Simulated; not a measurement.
**LO phonon frequency at L of zinc-blende InAs at several levels of theory**

No measured value is used here.

```csv
level (code),value (cm⁻¹),cell (Å³/atom)
LDA,206,27.35
PBE,190,29.59
PBEsol,___,28.20
r²SCAN,204,28.49
```

### Question
What belongs in the gaps?

### Answer

- PBEsol, value (cm⁻¹): 200

LDA, PBE, PBEsol: the solid has no gap at this level, which affects its response. Each level is taken at its own relaxed cell. Cutoffs and k meshes differ between the levels. The program's density-functional and Hartree–Fock values are scalar-relativistic unless marked +SOC, with PAW data made under PBE.
